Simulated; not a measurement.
Molecular dynamics of C2H3S, charge -1

input.yaml

```yaml
crystal:
  periodic: [false, false, false]
  atoms:
    - { symbol: C, position_ang: [-0.412735, 0.136835, -1.002288] }
    - { symbol: C, position_ang: [-0.684847, 0.006006, 0.324546] }
    - { symbol: S, position_ang: [1.180451, -0.214346, 1.297608] }
    - { symbol: H, position_ang: [-1.281412, 0.260433, -1.661651] }
    - { symbol: H, position_ang: [0.549278, 0.134578, -1.52653] }
    - { symbol: H, position_ang: [0.649264, -0.323514, 2.568305] }
total_charge: -1
basis:
  gaussian: { orbitals: "6-31G" }
hamiltonian:
  xc: b3lyp
md:
  timestep: 0.5
  n_steps: 250
  ensemble: nve
  temperature: 300.0
  initial_velocities: maxwell_boltzmann
  seed: 535072
  masses: [{ species: H, mass: 2.014 }]
scf:
  lower_state_search: "off"
```

Command:

```bash
$ dft run input.yaml --threads 1 --pin off --max-ram 2048MiB --backend cpu --events-out ev --progress --plain --runs-dir out
```

It starts from a relaxed structure.

Output, in part (one step line in 9, the closing report, with atoms numbered from 0; the dipole of an ion depends on the origin):

```
md step     0: t =     0.00 fs  T =   300.0 K  F+E_penalty+E_count = -12954.81872553 eV  E_kin = 0.155112 eV  conserved = -12954.66361353 eV  (13 SCF iters)
md step     9: t =     4.50 fs  T =   174.3 K  F+E_penalty+E_count = -12954.75349512 eV  E_kin = 0.090125 eV  conserved = -12954.66336977 eV  (14 SCF iters)
md step    18: t =     9.00 fs  T =   151.4 K  F+E_penalty+E_count = -12954.74171612 eV  E_kin = 0.078297 eV  conserved = -12954.66341888 eV  (13 SCF iters)
md step    27: t =    13.50 fs  T =   207.6 K  F+E_penalty+E_count = -12954.77081294 eV  E_kin = 0.107313 eV  conserved = -12954.66350002 eV  (14 SCF iters)
md step    36: t =    18.00 fs  T =   175.9 K  F+E_penalty+E_count = -12954.75439300 eV  E_kin = 0.090967 eV  conserved = -12954.66342642 eV  (14 SCF iters)
md step    45: t =    22.50 fs  T =   141.1 K  F+E_penalty+E_count = -12954.73644785 eV  E_kin = 0.072953 eV  conserved = -12954.66349448 eV  (14 SCF iters)
md step    54: t =    27.00 fs  T =    90.4 K  F+E_penalty+E_count = -12954.71010102 eV  E_kin = 0.046754 eV  conserved = -12954.66334732 eV  (13 SCF iters)
md step    63: t =    31.50 fs  T =   180.4 K  F+E_penalty+E_count = -12954.75683384 eV  E_kin = 0.093286 eV  conserved = -12954.66354806 eV  (13 SCF iters)
md step    72: t =    36.00 fs  T =   120.9 K  F+E_penalty+E_count = -12954.72595544 eV  E_kin = 0.062502 eV  conserved = -12954.66345389 eV  (14 SCF iters)
md step    81: t =    40.50 fs  T =    62.7 K  F+E_penalty+E_count = -12954.69577481 eV  E_kin = 0.032444 eV  conserved = -12954.66333072 eV  (14 SCF iters)
md step    90: t =    45.00 fs  T =   186.0 K  F+E_penalty+E_count = -12954.75972948 eV  E_kin = 0.096169 eV  conserved = -12954.66356094 eV  (20 SCF iters)
md step    99: t =    49.50 fs  T =   142.7 K  F+E_penalty+E_count = -12954.73721740 eV  E_kin = 0.073789 eV  conserved = -12954.66342848 eV  (13 SCF iters)
md step   108: t =    54.00 fs  T =   106.4 K  F+E_penalty+E_count = -12954.71843677 eV  E_kin = 0.055016 eV  conserved = -12954.66342109 eV  (13 SCF iters)
md step   117: t =    58.50 fs  T =   138.6 K  F+E_penalty+E_count = -12954.73511543 eV  E_kin = 0.071659 eV  conserved = -12954.66345616 eV  (14 SCF iters)
md step   126: t =    63.00 fs  T =   170.1 K  F+E_penalty+E_count = -12954.75139833 eV  E_kin = 0.087949 eV  conserved = -12954.66344975 eV  (13 SCF iters)
md step   135: t =    67.50 fs  T =   153.6 K  F+E_penalty+E_count = -12954.74291399 eV  E_kin = 0.079404 eV  conserved = -12954.66351035 eV  (13 SCF iters)
md step   144: t =    72.00 fs  T =    57.4 K  F+E_penalty+E_count = -12954.69302292 eV  E_kin = 0.029695 eV  conserved = -12954.66332787 eV  (13 SCF iters)
md step   153: t =    76.50 fs  T =   164.3 K  F+E_penalty+E_count = -12954.74844981 eV  E_kin = 0.084952 eV  conserved = -12954.66349741 eV  (13 SCF iters)
md step   162: t =    81.00 fs  T =   169.6 K  F+E_penalty+E_count = -12954.75120098 eV  E_kin = 0.087674 eV  conserved = -12954.66352714 eV  (13 SCF iters)
md step   171: t =    85.50 fs  T =    51.9 K  F+E_penalty+E_count = -12954.69016119 eV  E_kin = 0.026819 eV  conserved = -12954.66334243 eV  (14 SCF iters)
md step   180: t =    90.00 fs  T =   101.6 K  F+E_penalty+E_count = -12954.71601416 eV  E_kin = 0.052546 eV  conserved = -12954.66346846 eV  (14 SCF iters)
md step   189: t =    94.50 fs  T =   150.8 K  F+E_penalty+E_count = -12954.74142864 eV  E_kin = 0.077953 eV  conserved = -12954.66347570 eV  (13 SCF iters)
md step   198: t =    99.00 fs  T =   156.8 K  F+E_penalty+E_count = -12954.74457300 eV  E_kin = 0.081090 eV  conserved = -12954.66348260 eV  (14 SCF iters)
md step   207: t =   103.50 fs  T =    96.5 K  F+E_penalty+E_count = -12954.71329895 eV  E_kin = 0.049886 eV  conserved = -12954.66341281 eV  (13 SCF iters)
md step   216: t =   108.00 fs  T =   136.1 K  F+E_penalty+E_count = -12954.73377498 eV  E_kin = 0.070372 eV  conserved = -12954.66340248 eV  (14 SCF iters)
md step   225: t =   112.50 fs  T =   236.7 K  F+E_penalty+E_count = -12954.78592569 eV  E_kin = 0.122362 eV  conserved = -12954.66356418 eV  (14 SCF iters)
md step   234: t =   117.00 fs  T =   148.7 K  F+E_penalty+E_count = -12954.74027475 eV  E_kin = 0.076892 eV  conserved = -12954.66338285 eV  (14 SCF iters)
md step   243: t =   121.50 fs  T =   183.2 K  F+E_penalty+E_count = -12954.75816600 eV  E_kin = 0.094725 eV  conserved = -12954.66344099 eV  (13 SCF iters)
md step   250: t =   125.00 fs  T =   246.3 K  F+E_penalty+E_count = -12954.79086219 eV  E_kin = 0.127328 eV  conserved = -12954.66353456 eV  (20 SCF iters)
Total energy: -12954.79106620 eV, -476.0797906101 hartree
Atom 0 at    -0.413210     0.134741    -1.022585 Å, force    -0.616732    -0.075026     1.095270 eV/Å
Atom 1 at    -0.695730    -0.004988     0.313200 Å, force     0.328860     0.011936    -0.453932 eV/Å
Atom 2 at     1.189943    -0.207088     1.306871 Å, force    -0.159801    -0.003062     0.097902 eV/Å
Atom 3 at    -1.331480     0.242444    -1.615527 Å, force     0.289309     0.034184    -0.345728 eV/Å
Atom 4 at     0.550577     0.155115    -1.521679 Å, force     0.059895     0.018739    -0.312811 eV/Å
Atom 5 at     0.614678    -0.363547     2.558578 Å, force     0.098469     0.013229    -0.080702 eV/Å
Dipole moment:     0.208349    -0.010154    -0.035643 e Å
```

All steps were run. The conserved energy stayed within 0.048 meV per atom of its start (net change 0.013 meV per atom), so the integration is sound. Over the second half the temperature averaged 0.48 of the 300 K drawn at the start: a run that starts near a minimum puts about half its kinetic energy into the potential. A run of 0.12 ps of so small a system gives no equilibrium averages. Limits of this set-up: no polarisation functions, an anion without diffuse functions.

The same pairs are bonded in the first frame and the last. Pairs count as bonded within 1.25 times the sum of covalent radii (0.12 Å more for H–H).

Last frame:

```xyz
6
Properties=species:S:1:pos:R:3
C -0.413 0.135 -1.023
C -0.696 -0.005 0.313
S 1.190 -0.207 1.307
H -1.331 0.242 -1.615
H 0.551 0.155 -1.522
H 0.615 -0.363 2.559
```

Time of the run: 120 s on 1 thread of Intel(R) Xeon(R) 6975P-C (Granite Rapids) (shared host), peak memory 0.1 GiB.
